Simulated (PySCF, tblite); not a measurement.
# C2H6S2: changes of charge, electronic excitations, EPR parameters

Wanted: changes of charge, electronic excitations, EPR parameters for C2H6S2 (`SCCS`).

Computed with tblite 0.8.0 and PySCF 2.14.0 and routines of our own; the level stands in each step. Atoms count from 0.

1 further run of the same task is left out (for a known fault of the program).

## 1. The system as given

10 atoms, charge 0, multiplicity 1; geometry from: start built from the parent or by distance geometry.

## 2. Geometry optimisation with GFN2-xTB

Job settings and geometry (Å):

```
{"job": {"kind": "relax", "xc": "GFN2-xTB", "basis": "xTB"}, "charge": 0, "multiplicity": 1}
S      1.853600    -0.997400     0.696900
C      0.329500    -0.623200    -0.291000
C     -0.322800     0.624200     0.248400
S     -1.839900     1.005900    -0.745500
H      2.530400     0.087700     0.335500
H     -0.337700    -1.498300    -0.194100
H      0.635300    -0.518800    -1.328200
H     -0.623400     0.533600     1.299500
H      0.335700     1.489700     0.161300
H     -2.543000    -0.094300    -0.341700
```

The run is started by

```sh
OMP_NUM_THREADS=1 python redox_run.py task.json out
```

This one command runs all jobs of the session in turn.

What it wrote:

```text
step      E/eV     max force
  0    -376.01351    0.694
  1    -376.03448    0.369
  2    -376.04422    0.217
  3    -376.04675    0.189
  4    -376.05133    0.112
  5    -376.05238    0.090
  6    -376.05357    0.060
  7    -376.05386    0.035
  8    -376.05398    0.030
  9    -376.05406    0.028
 10    -376.05418    0.029
 11    -376.05426    0.026
 12    -376.05431    0.020
 13    -376.05437    0.019
 14    -376.05442    0.020
 15    -376.05446    0.014
 16    -376.05447    0.007
```

Step by step:

```tsv
step	energy from step 0 (eV)	largest force (eV/Å)
0	0.0000	0.6938
1	-0.0210	0.3690
2	-0.0307	0.2169
3	-0.0332	0.1887
4	-0.0378	0.1123
5	-0.0389	0.0902
6	-0.0401	0.0601
7	-0.0403	0.0347
8	-0.0405	0.0296
9	-0.0405	0.0279
10	-0.0407	0.0293
11	-0.0408	0.0261
12	-0.0408	0.0197
13	-0.0409	0.0188
14	-0.0409	0.0197
15	-0.0410	0.0136
16	-0.0410	0.0067
```

Distances of close pairs at the start and the end, largest changes first:

```tsv
bond	before (Å)	after (Å)	change (Å)
S3–H9	1.367	1.331	-0.035
S0–C1	1.854	1.827	-0.027
C2–S3	1.853	1.827	-0.026
C1–H5	1.105	1.090	-0.014
C2–H7	1.097	1.090	-0.007
C1–C2	1.507	1.513	+0.006
C1–H6	1.086	1.090	+0.003
S0–H4	1.329	1.331	+0.002
```

The final coordinates are the input of the step that follows.

## 3. Vibrational analysis with GFN2-xTB

Job settings and geometry (Å):

```
{"job": {"kind": "ir", "xc": "GFN2-xTB", "basis": "xTB"}, "charge": 0, "multiplicity": 1}
S      1.842812    -1.011941     0.690221
C      0.344334    -0.621599    -0.280117
C     -0.339148     0.622800     0.243641
S     -1.840689     1.010225    -0.723235
H      2.528169     0.074567     0.341255
H     -0.295994    -1.497360    -0.171690
H      0.623799    -0.512825    -1.327850
H     -0.615825     0.514377     1.292126
H      0.300449     1.498852     0.132988
H     -2.530143    -0.067786    -0.356104
```

What it wrote:

```text
mode    cm-1     km/mol
  1      85.6      8.11
  2     193.3      2.19
  3     209.4     96.53
  4     225.9      0.08
  5     287.0      0.00
  6     713.8      1.46
  7     721.2      0.00
  8     743.2      6.96
  9     796.8      0.00
 10     849.7     23.36
 11     997.8      0.00
 12    1062.1      0.00
 13    1101.7     12.54
 14    1208.9     17.20
 15    1234.3      0.00
 16    1266.8      0.00
 17    1442.1      1.39
 18    1451.3      0.00
 19    2436.2      3.82
 20    2439.0    230.53
 21    2983.8      0.00
 22    2995.2      0.01
 23    2995.7     13.60
 24    3005.9     12.70
ZPE 188.092  H(298)-E 207.033  G(298)-E 109.416 kJ/mol  S 327.41 J/(mol K)
```

The strongest bands and the atoms that carry them (share of the mass-weighted mode):

```tsv
cm⁻¹	km/mol	atoms
86	8.1	C2 24 %, C1 24 %, S3 12 %, S0 12 %
209	96.5	H4 43 %, H9 38 %
850	23.4	H9 30 %, H4 30 %
1102	12.5	H6 32 %, H7 32 %, H8 12 %, H5 12 %
1209	17.2	H5 29 %, H8 28 %, H7 13 %, H6 13 %
2439	230.5	H4 61 %, H9 36 %
2996	13.6	H7 48 %, H6 44 %
3006	12.7	H5 48 %, H8 44 %
```

## 4. Geometry optimisation at PBE0-D3(BJ)/ma-def2-SVP

The job, as its differences from that of step 3:

```diff
@@ -1,2 +1,2 @@
-{"job": {"kind": "ir", "xc": "GFN2-xTB", "basis": "xTB"}, "charge": 0, "multiplicity": 1}
+{"job": {"xc": "PBE0", "basis": "ma-def2-SVP", "d3": "d3bj", "grid": 1, "kind": "geom"}, "charge": 0, "multiplicity": 1}
 S      1.842812    -1.011941     0.690221
```

What it wrote:

```text
step   0  E = -875.53482457  max force = 0.010467
step   1  E = -875.53596885  max force = 0.002873
step   2  E = -875.53602738  max force = 0.000207
step   3  E = -875.53602954  max force = 0.000106
optimisation converged
```

Run time: 14 s. Hardware: 1 thread of Intel Xeon Platinum 8375C at 2.90GHz, shared host.

Step by step:

```tsv
step	energy from step 0 (eV)	largest force component (eV/Å)
0	0.0000	0.5382
1	-0.0311	0.1477
2	-0.0327	0.0106
3	-0.0328	0.0055
```

Distances of close pairs at the start and the end, largest changes first:

```tsv
bond	before (Å)	after (Å)	change (Å)
S0–H4	1.331	1.351	+0.020
S3–H9	1.331	1.351	+0.019
C1–H5	1.090	1.101	+0.011
C2–H8	1.090	1.101	+0.011
C2–H7	1.090	1.100	+0.010
C1–H6	1.090	1.100	+0.010
C2–S3	1.827	1.821	-0.007
S0–C1	1.827	1.821	-0.007
```

The end geometry stands in the next job.

```tsv
at the end point	value
point group (found at 0.08 Å tolerance)	Ci
rotational constants (GHz, main isotopes)	24.938, 1.481, 1.445
dipole moment (D)	0.00
```

## 5. Harmonic vibrations (C2H6S2): PBE0-D3(BJ)/ma-def2-SVP

Job settings and geometry (Å):

```
{"job": {"xc": "PBE0", "basis": "ma-def2-SVP", "d3": "d3bj", "grid": 2, "kind": "hessian"}, "charge": 0, "multiplicity": 1}
S      1.872053    -0.978244     0.708797
C      0.378746    -0.609151    -0.265117
C     -0.374729     0.610453     0.232010
S     -1.868552     0.979088    -0.741311
H      2.580948     0.110027     0.337827
H     -0.242439    -1.513254    -0.171039
H      0.637367    -0.507177    -1.329224
H     -0.632929     0.508828     1.296250
H      0.246365     1.514577     0.137457
H     -2.579599    -0.105770    -0.364548
```

What it wrote:

```text
coarse grid: 9144 points
cycle   1  E = -875.4390512483  dE =  1.804e-01  |g| = 1.963e-01  |ddm| = 3.372e+00
cycle   2  E = -875.4465172871  dE = -7.466e-03  |g| = 1.510e-01  |ddm| = 8.622e-01
cycle   3  E = -875.4536220095  dE = -7.105e-03  |g| = 1.842e-02  |ddm| = 4.563e-01
cycle   4  E = -875.4536887719  dE = -6.676e-05  |g| = 1.069e-02  |ddm| = 4.954e-02
cycle   5  E = -875.4537201113  dE = -3.134e-05  |g| = 3.389e-03  |ddm| = 1.988e-02
cycle   6  E = -875.4537231198  dE = -3.008e-06  |g| = 3.343e-04  |ddm| = 6.459e-03
final grid: 78144 points
cycle   7  E = -875.5360307813  dE = -1.249e-05  |g| = 7.392e-03  |ddm| = 4.187e-02
cycle   8  E = -875.5360181571  dE =  1.262e-05  |g| = 1.001e-02  |ddm| = 2.413e-02
cycle   9  E = -875.5360451094  dE = -2.695e-05  |g| = 7.418e-04  |ddm| = 1.451e-02
cycle  10  E = -875.5360452720  dE = -1.626e-07  |g| = 7.031e-05  |ddm| = 1.324e-03
cycle  11  E = -875.5360452736  dE = -1.509e-09  |g| = 1.984e-05  |ddm| = 2.382e-04
cycle  12  E = -875.5360452737  dE = -1.269e-10  |g| = 3.326e-06  |ddm| = 9.444e-05
cycle  13  E = -875.5360452737  dE = -1.819e-12  |g| = 5.141e-07  |ddm| = 1.287e-05
converged SCF energy = -875.5360452737

mode    cm-1
  1     109.4
  2     202.0
  3     229.8
  4     243.6
  5     308.4
  6     701.4
  7     730.3
  8     744.1
  9     828.6
 10     897.8
 11    1051.9
 12    1089.9
 13    1161.3
 14    1236.3
 15    1289.8
 16    1314.8
 17    1445.2
 18    1446.9
 19    2711.3
 20    2711.4
 21    3090.2
 22    3096.9
 23    3150.8
 24    3170.8
ZPE 197.162  H(298)-E 215.622  G(298)-E 118.994 kJ/mol  S 324.09 J/(mol K)
```

Run time: 2.2 min. Hardware: 1 thread of Intel Xeon Platinum 8375C at 2.90GHz, shared host; peak memory 1.6 GiB.

Zero-point energy 197.16 kJ/mol (xTB gave 188.09).

## 6. Single point (C₂H₆S₂): wB97X-D3(BJ)/ma-def2-TZVP

Geometry: PBE0-D3(BJ)/ma-def2-SVP.

The job, as its differences from that of step 5:

```diff
@@ -1,2 +1,2 @@
-{"job": {"xc": "PBE0", "basis": "ma-def2-SVP", "d3": "d3bj", "grid": 2, "kind": "hessian"}, "charge": 0, "multiplicity": 1}
+{"job": {"kind": "sp", "xc": "wB97X", "basis": "ma-def2-TZVP", "d3": "d3bj", "grid": 2}, "charge": 0, "multiplicity": 1}
 S      1.872053    -0.978244     0.708797
```

What it wrote:

```text
coarse grid: 9144 points
cycle   1  E = -876.2976358456  dE =  2.742e-01  |g| = 3.097e-01  |ddm| = 2.211e+00
cycle   2  E = -876.3211709391  dE = -2.354e-02  |g| = 2.233e-01  |ddm| = 9.546e-01
cycle   3  E = -876.3329585522  dE = -1.179e-02  |g| = 4.339e-02  |ddm| = 3.045e-01
cycle   4  E = -876.3335761793  dE = -6.176e-04  |g| = 1.381e-02  |ddm| = 9.604e-02
cycle   5  E = -876.3336604675  dE = -8.429e-05  |g| = 3.936e-03  |ddm| = 3.350e-02
cycle   6  E = -876.3336684193  dE = -7.952e-06  |g| = 9.552e-04  |ddm| = 2.194e-02
final grid: 78144 points
cycle   7  E = -876.3345580812  dE = -2.679e-05  |g| = 3.045e-03  |ddm| = 2.758e-02
cycle   8  E = -876.3345589710  dE = -8.898e-07  |g| = 2.551e-03  |ddm| = 4.372e-03
cycle   9  E = -876.3345603782  dE = -1.407e-06  |g| = 2.361e-04  |ddm| = 2.272e-03
cycle  10  E = -876.3345604048  dE = -2.657e-08  |g| = 1.178e-04  |ddm| = 8.383e-04
cycle  11  E = -876.3345604098  dE = -5.009e-09  |g| = 2.314e-05  |ddm| = 2.308e-04
converged SCF energy = -876.3345604098
```

It took 12 s on 1 thread of Intel Xeon Platinum 8375C at 2.90GHz, shared host.

Orbitals, density, ELF and potential are computed afterwards from the orbital file.

Frontier orbitals at wB97X/ma-def2-TZVP, with the share of their density that lies nearest to each atom:

```tsv
orbital	energy (eV)	lies on
HOMO	-9.44	S0, S3 about 38 % each
LUMO	0.98	6 H atoms about 13 % each; S0, S3 about 9 % each
```

ELF in a plane through or near 3 of the atoms.

Ten even steps from ' ' (0.00) to '@' (0.99):
```
                                                        
                                                        
                                                        
                        ..----..                        
                      ..**@@%%++..    ::==++--          
            ....      --%%@@@@##::  ..==##%%**::        
        ..++%%%%++..  ::%%@@@@%%==..==##@@@@%%**::      
        --%%@@@@%%++    ==%%@@**++++##%%@@@@%%**--      
        --@@@@@@@@**....::**::====%%**==##@@%%++::      
        ::##@@@@%%++====**%%##--**%%--..++##++::..      
        ::++####==++##++::**%%**==++++##@@%%**..        
      ::==##%%%%**####--**::++::..::**%%@@@@%%::        
      --**%%@@@@%%**====++####--    ==%%@@@@##::        
      ::++%%@@@@**--..--**@@@@**..  ..==####==          
        ::**####--..  ::++%%%%**..      ....            
          ::====..    ..--####==                        
                          ::::                          
                                                        
                                                        
                                                        
```
The map spans 10.2 Å across and 8.1 Å up, centred on the molecule. Atoms in the plane (x, y in Å): C1 (-0.5, -0.6), C2 (0.5, 0.6), H4 (-2.5, 0.6).

log10 of the density (e/Å³) in the same plane.

Values, 10 rows by 14 columns:
```
-4.0 -4.0 -4.0 -4.0 -4.0 -4.0 -4.0 -4.0 -4.0 -4.0 -4.0 -4.0 -4.0 -4.0
-4.0 -4.0 -4.0 -4.0 -3.9 -3.5 -3.0 -2.8 -3.1 -3.2 -3.2 -3.4 -3.9 -4.0
-4.0 -4.0 -3.3 -2.7 -2.6 -2.5 -1.6 -1.2 -1.6 -2.0 -1.9 -2.2 -2.8 -3.7
-4.0 -3.4 -2.3 -1.4 -1.4 -1.7 -0.8 -0.1 -0.6 -0.9 -0.8 -1.3 -2.2 -3.1
-4.0 -2.8 -1.6 -0.1 -0.2 -0.9 -0.5  0.5  0.2  0.0  0.0 -0.7 -1.8 -2.9
-3.6 -2.6 -1.4 -0.2  0.0 -0.1  0.3  0.1 -0.3 -0.1  0.1 -0.7 -1.9 -3.1
-3.7 -2.6 -1.6 -0.6 -0.4 -0.4  0.1 -0.1 -1.2 -0.9 -0.6 -1.2 -2.4 -3.5
-4.0 -3.1 -2.3 -1.6 -1.5 -1.5 -1.0 -0.9 -1.7 -2.2 -2.1 -2.5 -3.2 -4.0
-4.0 -3.8 -3.1 -2.6 -2.6 -2.6 -2.2 -2.1 -2.6 -3.2 -3.3 -3.6 -4.0 -4.0
-4.0 -4.0 -4.0 -3.9 -3.9 -3.9 -3.7 -3.6 -3.9 -4.0 -4.0 -4.0 -4.0 -4.0
```
The map spans 10.2 Å across and 8.1 Å up, centred on the molecule. Atoms in the plane (x, y in Å): C1 (-0.5, -0.6), C2 (0.5, 0.6), H4 (-2.5, 0.6).

On the surface of density 0.002 e/bohr³ the electrostatic potential runs from -0.85 V near S0 to 1.35 V near H4.

## 7. Single point (C₂H₆S₂+ (doublet)): wB97X-D3(BJ)/ma-def2-TZVP

Geometry: PBE0-D3(BJ)/ma-def2-SVP, that of another charge or spin state.

The job, as its differences from that of step 6:

```diff
@@ -1,2 +1,2 @@
-{"job": {"kind": "sp", "xc": "wB97X", "basis": "ma-def2-TZVP", "d3": "d3bj", "grid": 2}, "charge": 0, "multiplicity": 1}
+{"job": {"kind": "sp", "xc": "wB97X", "basis": "ma-def2-TZVP", "d3": "d3bj", "grid": 2}, "charge": 1, "multiplicity": 2}
 S      1.872053    -0.978244     0.708797
```

What it wrote:

```text
final grid: 78144 points
cycle   1  E = -875.9852114334  dE = -3.144e-09  |g| = 2.251e-05  |ddm| = 1.046e-04
converged SCF energy = -875.9852114334
```

Run time: 37 s. Hardware: 1 thread of Intel Xeon Platinum 8375C at 2.90GHz, shared host.

## 8. Optimising the geometry with GFN2-xTB

This step treats C2H6S2+ (doublet), labelled `SCC[SH+]` (the label fixes atoms and charge, not where charge and spin sit).

Job settings and geometry (Å):

```
{"job": {"kind": "relax", "xc": "GFN2-xTB", "basis": "xTB"}, "charge": 1, "multiplicity": 2}
S      1.888300    -0.984400     0.703500
C      0.368000    -0.600500    -0.288100
C     -0.357300     0.602800     0.235200
S     -1.871000     0.993700    -0.761900
H      2.577700     0.106200     0.349200
H     -0.253400    -1.515000    -0.179800
H      0.637800    -0.501300    -1.340200
H     -0.621500     0.517800     1.301300
H      0.255400     1.507700     0.136200
H     -2.589000    -0.108400    -0.359200
```

What it wrote:

```text
step      E/eV     max force
  0    -362.81903    1.411
  1    -362.87280    0.577
  2    -362.88695    0.227
  3    -362.89090    0.153
  4    -362.89297    0.113
  5    -362.89438    0.091
  6    -362.89509    0.076
  7    -362.89582    0.082
  8    -362.89644    0.088
  9    -362.89688    0.060
 10    -362.89714    0.043
 11    -362.89732    0.032
 12    -362.89746    0.035
 13    -362.89757    0.029
 14    -362.89769    0.030
 15    -362.89783    0.034
 16    -362.89799    0.038
 17    -362.89810    0.032
 18    -362.89817    0.024
 19    -362.89824    0.025
 20    -362.89834    0.032
 21    -362.89846    0.033
 22    -362.89855    0.026
 23    -362.89862    0.028
 24    -362.89870    0.029
 25    -362.89882    0.045
 26    -362.89898    0.047
 27    -362.89912    0.036
 28    -362.89923    0.030
 29    -362.89931    0.029
 30    -362.89941    0.036
 31    -362.89948    0.027
 32    -362.89951    0.010
 33    -362.89951    0.003
```

The steps of the relaxation: (not every step is listed)

```tsv
step	energy from step 0 (eV)	largest force (eV/Å)
0	0.0000	1.4107
1	-0.0538	0.5767
2	-0.0679	0.2271
3	-0.0719	0.1533
4	-0.0739	0.1126
5	-0.0754	0.0913
6	-0.0761	0.0757
7	-0.0768	0.0822
8	-0.0774	0.0877
10	-0.0781	0.0435
12	-0.0784	0.0349
14	-0.0787	0.0300
16	-0.0790	0.0380
18	-0.0791	0.0239
20	-0.0793	0.0324
22	-0.0795	0.0261
24	-0.0797	0.0293
26	-0.0799	0.0473
28	-0.0802	0.0301
29	-0.0803	0.0294
30	-0.0804	0.0362
31	-0.0804	0.0275
32	-0.0805	0.0103
33	-0.0805	0.0033
```

Distances of close pairs at the start and the end, largest changes first:

```tsv
bond	before (Å)	after (Å)	change (Å)
S0–C1	1.855	1.812	-0.044
C1–C2	1.499	1.542	+0.043
C2–S3	1.854	1.812	-0.042
S3–H9	1.376	1.344	-0.032
C1–H5	1.111	1.090	-0.021
C2–H7	1.102	1.089	-0.012
C2–H8	1.097	1.090	-0.007
S0–H4	1.338	1.344	+0.006
```

The end geometry stands in the next job.

## 9. Infrared spectrum with GFN2-xTB

Job settings and geometry (Å):

```
{"job": {"kind": "ir", "xc": "GFN2-xTB", "basis": "xTB"}, "charge": 1, "multiplicity": 2}
S      1.857991    -0.958866     0.725841
C      0.385304    -0.618879    -0.272941
C     -0.377459     0.623664     0.229414
S     -1.854551     0.957485    -0.765211
H      2.605164     0.065902     0.281035
H     -0.236394    -1.511328    -0.195300
H      0.696700    -0.476883    -1.307174
H     -0.683918     0.484942     1.265605
H      0.242971     1.516452     0.145524
H     -2.600811    -0.063804    -0.310746
```

What it wrote:

```text
mode    cm-1     km/mol
  1      80.4      9.77
  2     191.7      0.00
  3     212.2     31.75
  4     215.0     42.09
  5     266.8      0.00
  6     719.0      0.00
  7     726.5      1.52
  8     751.2     10.88
  9     773.4      0.00
 10     845.5     37.93
 11     950.7      0.00
 12    1003.3      0.00
 13    1094.0      7.46
 14    1202.0      0.03
 15    1204.4     17.20
 16    1249.9      0.01
 17    1404.1      0.01
 18    1405.4     13.68
 19    2353.7    245.93
 20    2356.3      3.17
 21    2995.2      0.01
 22    3002.8      0.00
 23    3004.7     15.17
 24    3014.7      2.66
ZPE 185.558  H(298)-E 204.693  G(298)-E 104.962 kJ/mol  S 334.50 J/(mol K)
```

The strongest bands and the atoms that carry them (share of the mass-weighted mode):

```tsv
cm⁻¹	km/mol	atoms
212	31.8	C1 22 %, C2 21 %, S0 15 %, S3 15 %
215	42.1	H9 37 %, H4 36 %
751	10.9	C2 19 %, C1 19 %, H7 12 %, H6 12 %
846	37.9	H4 29 %, H9 29 %
1204	17.2	H8 31 %, H5 29 %, H6 13 %, H7 10 %
1405	13.7	H8 24 %, H7 23 %, H5 22 %, H6 21 %
2354	245.9	H9 59 %, H4 38 %
3005	15.2	H6 42 %, H7 40 %
```

## 10. Relaxing the molecule at PBE0-D3(BJ)/ma-def2-SVP

This step treats C2H6S2+ (doublet), labelled `SCC[SH+]` (the label fixes atoms and charge, not where charge and spin sit).

The job, as its differences from that of step 9:

```diff
@@ -1,2 +1,2 @@
-{"job": {"kind": "ir", "xc": "GFN2-xTB", "basis": "xTB"}, "charge": 1, "multiplicity": 2}
+{"job": {"xc": "PBE0", "basis": "ma-def2-SVP", "d3": "d3bj", "grid": 1, "kind": "geom"}, "charge": 1, "multiplicity": 2}
 S      1.857991    -0.958866     0.725841
```

What it wrote:

```text
step   0  E = -875.20659939  max force = 0.013168
step   1  E = -875.20809031  max force = 0.003673
step   2  E = -875.20828267  max force = 0.003674
step   3  E = -875.20838215  max force = 0.000613
step   4  E = -875.20838148  max force = 0.000370
optimisation converged
```

It took 30 s on 1 thread of Intel Xeon Platinum 8375C at 2.90GHz, shared host.

The steps of the relaxation:

```tsv
step	energy from step 0 (eV)	largest force component (eV/Å)
0	0.0000	0.6771
1	-0.0406	0.1889
2	-0.0458	0.1889
3	-0.0485	0.0315
4	-0.0485	0.0190
```

Distances of close pairs at the start and the end, largest changes first:

```tsv
bond	before (Å)	after (Å)	change (Å)
C1–C2	1.542	1.588	+0.046
C2–S3	1.812	1.782	-0.030
S0–C1	1.812	1.782	-0.030
S0–H4	1.344	1.357	+0.013
S3–H9	1.344	1.357	+0.013
C1–H5	1.090	1.099	+0.008
C2–H8	1.090	1.099	+0.008
C1–H6	1.089	1.098	+0.008
```

The final coordinates are the input of the step that follows.

```tsv
at the end point	value
point group (found at 0.08 Å tolerance)	Ci
rotational constants (GHz, main isotopes)	23.678, 1.523, 1.487
⟨S²⟩	0.755
```

(Part 1 of 4 ends here.)
